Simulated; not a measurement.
Input (B3LYP-D3(BJ)/def2-TZVP):

Input:
```yaml
crystal:
  periodic: [false, false, false]
  atoms:
    - {symbol: S, position_ang: [0.01557987, 0.01084172, 0.43457798]}
    - {symbol: O, position_ang: [-0.01909733, 1.26973764, -0.19846337]}
    - {symbol: O, position_ang: [0.02244157, -1.25008304, -0.19527522]}
basis:
  gaussian:
    orbitals: def2-TZVP
hamiltonian:
  xc: b3lyp
  dispersion: d3bj
total_charge: 1
magnetization: {spin_polarized: true, initial_magnetization: 1}
relax: {f_tol: 0.002, max_steps: 150}
```

Output:

```
Functional definition: B3LYP
integrals: 0.02 GiB planned
573 factors; their error is unknown
mean field: 0.32 GiB planned
mean field evaluation 1: about -14900.8860 eV, gradient 7.5e1 eV
mean field evaluation 2: about -14833.4988 eV, gradient 1.5e2 eV
mean field evaluation 4: about -14919.0567 eV, gradient 5.6e0 eV
mean field evaluation 8: about -14919.1721 eV, gradient 8.3e-2 eV
mean field evaluation 16: about -14919.2030 eV, gradient 2.7e-5 eV
mean field -14919.20302457 eV, -548.2705985541 hartree, gradient 3.1e-5 eV, S^2 0.756811; 2 other end points of the search recorded, 0 dependent functions left out
the calculation of the forces begins
reference -14919.20317332 eV, -548.2706040204 hartree; 16, 15 occupied and 83, 84 virtual orbitals, 573 factors
relax step   1: F+E_penalty+E_count = -14919.27191766 eV  Δ(F+E_penalty+E_count) = +0.000e0 eV  max|allowed force component| = 1.494e0 eV/Å  Δτ_max = 0.0000 Å  (63 SCF iters, accepted)
these checks for a lower state are left out or cut short: starts, cluster_reference, orbital_swaps, neighbouring_geometries, increment
integrals: 0.02 GiB planned
573 factors; their error is unknown
mean field: 0.32 GiB planned
mean field evaluation 32: about -14919.2313 eV, gradient 1.0e-5 eV
mean field -14919.23133929 eV, -548.2716391007 hartree, gradient 1.0e-5 eV, S^2 0.756994; 0 other end points of the search recorded, 0 dependent functions left out
the calculation of the forces begins
reference -14919.23148870 eV, -548.2716445914 hartree; 16, 15 occupied and 83, 84 virtual orbitals, 573 factors
relax step   2: F+E_penalty+E_count = -14919.30012735 eV  Δ(F+E_penalty+E_count) = -2.821e-2 eV  max|allowed force component| = 8.253e-1 eV/Å  Δτ_max = 0.0126 Å  (40 SCF iters, accepted)
these checks for a lower state are left out or cut short: starts, cluster_reference, orbital_swaps, neighbouring_geometries, increment
integrals: 0.02 GiB planned
573 factors; their error is unknown
mean field: 0.32 GiB planned
mean field -14919.25526851 eV, -548.2725184834 hartree, gradient 1.1e-5 eV, S^2 0.756397; 0 other end points of the search recorded, 0 dependent functions left out
the calculation of the forces begins
reference -14919.25541863 eV, -548.2725240002 hartree; 16, 15 occupied and 83, 84 virtual orbitals, 573 factors
relax step   3: F+E_penalty+E_count = -14919.32382375 eV  Δ(F+E_penalty+E_count) = -2.370e-2 eV  max|allowed force component| = 3.239e-1 eV/Å  Δτ_max = 0.0353 Å  (40 SCF iters, accepted)
these checks for a lower state are left out or cut short: starts, cluster_reference, orbital_swaps, neighbouring_geometries, increment
integrals: 0.02 GiB planned
573 factors; their error is unknown
mean field: 0.32 GiB planned
mean field -14919.25732977 eV, -548.2725942331 hartree, gradient 8.4e-6 eV, S^2 0.756576; 0 other end points of the search recorded, 0 dependent functions left out
the calculation of the forces begins
reference -14919.25748009 eV, -548.2725997573 hartree; 16, 15 occupied and 83, 84 virtual orbitals, 573 factors
relax step   4: F+E_penalty+E_count = -14919.32586226 eV  Δ(F+E_penalty+E_count) = -2.039e-3 eV  max|allowed force component| = 7.371e-2 eV/Å  Δτ_max = 0.0040 Å  (41 SCF iters, accepted)
these checks for a lower state are left out or cut short: starts, cluster_reference, orbital_swaps, neighbouring_geometries, increment
integrals: 0.02 GiB planned
573 factors; their error is unknown
mean field: 0.32 GiB planned
mean field -14919.25744473 eV, -548.2725984578 hartree, gradient 8.5e-6 eV, S^2 0.756625; 0 other end points of the search recorded, 0 dependent functions left out
the calculation of the forces begins
reference -14919.25759511 eV, -548.2726039843 hartree; 16, 15 occupied and 83, 84 virtual orbitals, 573 factors
relax step   5: F+E_penalty+E_count = -14919.32596924 eV  Δ(F+E_penalty+E_count) = -1.070e-4 eV  max|allowed force component| = 8.964e-4 eV/Å  Δτ_max = 0.0009 Å  (41 SCF iters, accepted)
integrals: 0.02 GiB planned
573 factors; their error is unknown
mean field: 0.32 GiB planned
mean field evaluation 64: about -14919.1177 eV, gradient 5.5e0 eV
mean field -14919.25744473 eV, -548.2725984578 hartree, gradient 1.5e-5 eV, S^2 0.756625; 3 other end points of the search recorded, 0 dependent functions left out
the calculation of the forces begins
reference -14919.25759511 eV, -548.2726039843 hartree; 16, 15 occupied and 83, 84 virtual orbitals, 573 factors
Total energy: -14919.32611963 eV, -548.2751222139 hartree
Atom 0 at     0.014845     0.010796     0.401209 Å, force     0.000005    -0.000004     0.000239 eV/Å
Atom 1 at    -0.019436     1.312618    -0.181831 Å, force    -0.000017     0.000896    -0.000122 eV/Å
Atom 2 at     0.023516    -1.292918    -0.178538 Å, force     0.000012    -0.000893    -0.000117 eV/Å
Dipole moment:     0.005932     0.000438     0.269326 e Å
```
